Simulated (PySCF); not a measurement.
An unknown gives this computed stick spectrum. Level of theory: PySCF, TDDFT CAM-B3LYP/def2-SVPD, vertical, gas phase, core orbitals frozen in the response. Geometries: GFN2-xTB, one conformer each.

| state | E (eV) | f |
| --- | --- | --- |
| S1 | 7.57 | 0.378 |
| S2 | 7.74 | 0.029 |
| S3 | 8.05 | 0.0003 |
| S4 | 8.45 | 0.0002 |
| S5 | 9.18 | 0.0020 |
| S6 | 9.23 | 0.010 |
| S7 | 9.53 | 0.0069 |
| S8 | 9.74 | 0.0038 |

Question: Which candidate is it? All have the formula C3H3F3.
A. `F/C(CF)=C\F`
B. `F/C=C(/F)CF`
C. `F/C=C\C(F)F`

Answer: C. Its S1, at 7.57 eV, is the highest among the candidates; the nearest of the others has S1 at 7.04 eV. S1 is HOMO→LUMO (96%). Löwdin shares by element: HOMO carbon 70% or more, fluorine 16% or more; LUMO carbon 64% or more, fluorine 8% or more, hydrogen 6% or more (atoms not listed hold the other 21%). At the same level the other candidates give, for their lowest levels:
- `F/C=C(/F)CF`: 7.04 eV (f 0.322); 7.24 eV (f 0.008); 7.67 eV (f 0.020); 8.15 eV (f 0.000); 8.44 eV (f 0.002); T1 4.11 eV; HOMO -9.34, LUMO 0.49 eV
- `F/C=C(\F)CF`: 6.50 eV (f 0.010); 7.41 eV (f 0.002); 7.71 eV (f 0.425); 8.13 eV (f 0.006); 9.03 eV (f 0.003); T1 4.50 eV; HOMO -9.11, LUMO 1.18 eV

Conformer computed: `[F:1]/[CH:2]=[CH:3]\[CH:4]([F:5])[F:6]`: C2–C3–C4–F5 -122°.
Triplets come from the Tamm–Dancoff approximation.

Run times: 3 timed runs behind this (TDDFT CAM-B3LYP/def2-SVPD; inputs of 9 atoms) took 30 to 35 s of wall time each, on one thread of Arm Neoverse N1 or Arm Neoverse V1. The hosts were shared with other jobs, which can slow a run.
